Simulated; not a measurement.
Mulliken charges of C3H4F2 (`C/C(F)=C/F`) from PBE/def2-TZVPP (PBE0-D4/def2-TZVP geometry).

```
atom   x (Å)   y (Å)   z (Å)  charge (e)
  C1  -0.391   0.615   0.908      -0.237
  C2  -0.262  -0.351  -0.203       0.172
  F3  -1.322  -1.153  -0.364      -0.163
  C4   0.780  -0.472  -1.010       0.015
  F5   0.819  -1.372  -1.993      -0.155
  H6   0.503   1.233   0.984       0.085
  H7  -0.536   0.090   1.857       0.100
  H8  -1.255   1.266   0.750       0.100
  H9   1.664   0.146  -0.930       0.083
```

By hand: the dipole of these point charges (1 e Å = 4.8032 D).

Σ q r = (0.150, 0.440, 0.370) e Å, of length 0.594 e Å = 2.85 D.

How does the dipole of the full density compare? (Estimate.)

Computed: (0.154, 0.386, 0.310) e Å, 2.49 D; the point charges give 1.14 times that, at 3° from its direction.

Point charges leave out the atoms' own dipoles, such as those of lone pairs, and Mulliken's split depends on the basis, so the close match here is no proof of good charges.

Wall times of runs on this molecule (9 atoms): PBE0-D4/def2-TZVPP single point, 2.6 s on 2 threads; PBE0-D4/def2-TZVP relaxation, 11 s on one NVIDIA H100 GPU, with 2 threads. The processor was AMD EPYC 7R13. The hosts and some GPUs were shared, so the times are rough. The program was a development build.
